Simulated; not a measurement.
Structure relaxation of TlPt

Computed with an electronic-structure code, DFT PBE, scalar-relativistic, plane waves, PAW. Cutoff 420 eV, Γ-centred k mesh, Gaussian smearing, no spin polarisation in the final step.

TlPt was placed on the zinc blende structure type (F-43m, No. 216), with Tl in place of Zn, Pt in place of S, at a guessed volume.

```
Tl Pt
1.0
     0.00000    2.81280    2.81280
     2.81280    0.00000    2.81280
     2.81280    2.81280    0.00000
Tl Pt
1 1
Direct
  0.00000 0.00000 0.00000
  0.75000 0.75000 0.75000
```

Cell and atoms relax at zero pressure; the relaxation can't lower the symmetry of the start. After a coarse first stage the cell is made exact in the group found at 0.06 Å.

The zero of energy is the elements' standard structures at the same level; no fitted shifts are applied.

(1) Which crystal results?

(2) What are its volume, energy, density and gap?

## Answers

(1) It keeps F-43m (No. 216). The result has the zinc blende structure. Conventional cell: a = 6.243 Å. Around Tl lie 4 Pt at 2.70 Å; Pt has 4 Tl at 2.70 Å.

```cif
data_structure
_symmetry_space_group_name_H-M 'F-43m'
_symmetry_Int_Tables_number 216
_cell_length_a 6.2433
_cell_length_b 6.2433
_cell_length_c 6.2433
_cell_angle_alpha 90.000
_cell_angle_beta 90.000
_cell_angle_gamma 90.000
_cell_volume 243.36
loop_
_atom_site_label
_atom_site_type_symbol
_atom_site_symmetry_multiplicity
_atom_site_Wyckoff_symbol
_atom_site_fract_x
_atom_site_fract_y
_atom_site_fract_z
_atom_site_occupancy
Tl1 Tl 4 a 0.00000 0.00000 0.00000 1
Pt1 Pt 4 c 0.25000 0.25000 0.25000 1
```

(2) The volume per atom is 30.42 Å³, the density is 10.90 g/cm³ and the energy over the elements is 0.41 eV/atom. The gap on the 16×16×16 mesh is 0 eV (a metal).

The final run used a 16×16×16 mesh on its 2-atom cell and 0.10 eV smearing. The k mesh leaves about 4 meV/atom of noise in metals. Spin–orbit coupling is left out. A structure relaxed within its symmetry needn't be a true minimum.

Cost: 3 runs of about 0.65 core-minutes in all, on Arm Neoverse V2 (shared hosts).